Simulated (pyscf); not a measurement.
O=Zr(OH)–OH (SMILES [O]=[Zr]([OH])[OH]) + H₂ (SMILES [H][H]) → HO–ZrH(OH)–OH (SMILES [OH][ZrH]([OH])[OH]), an addition across a multiple bond or ene-type step (singlet surface; H–H broken, H–O, H–Zr formed). Single points on ωB97X-D3(BJ)/def2-SVP structures (PySCF, gas phase). Energies in eV from the separated reactants.

Small-basis levels: PySCF, no dispersion term, spherical d functions. AM1 to PM7: differences of heats of formation from MOPAC, which are fitted to 298 K values and so differ in kind from electronic energies by zero-point and thermal terms. GFN2-xTB: tblite. Cost: rough CPU time at the saddle relative to B3LYP/6-31G*+LANL2DZ, from one job on a shared machine.

```
level                    barrier  reaction energy        cost
-----------------------  -------  ---------------  ----------
HF/6-31G*+LANL2DZ           0.79            -1.74         0.1
MP2/6-31G*+LANL2DZ          0.70            -0.59         0.1
SVWN5/6-31G*+LANL2DZ       -0.36            -1.45         0.9
BP86/6-31G*+LANL2DZ         0.17            -0.96           1
PBE/6-31G*+LANL2DZ          0.14            -0.98           1
B3LYP/LANL2DZ               0.25            -1.65         0.9
B3LYP/6-311+G**+LANL2DZ     0.11            -1.51           2
PBE/def2-SVP               -0.29            -1.43           2
B3LYP/def2-SVP             -0.11            -1.60           1
GFN2-xTB                   -0.71            -3.69           –
PM6                         0.60            -0.71           –
PM7                        -0.17            -0.57           –
ωB97M-D3(BJ)/def2-TZVP      0.03            -1.56           –
```

Against the last row the barrier runs from -0.74 (GFN2-xTB) to +0.76 eV (HF/6-31G*+LANL2DZ). At SVWN5/6-31G*+LANL2DZ, PBE/def2-SVP, B3LYP/def2-SVP, GFN2-xTB, PM7 this geometry lies under one side, so the entry may be no barrier of that level: it is a single point on another level's saddle. ωB97M-D3(BJ)/def2-TZVP has limits of its own. On the reactant side the descent ends in an adduct with a H–Zr contact, 0.36 eV under the separated species and 0.35 eV under the saddle at ωB97X-D3(BJ)/def2-TZVP. One saddle was located; it need not be the lowest between these sides. In the def2 sets elements past Kr carry core potentials, without spin-orbit coupling.
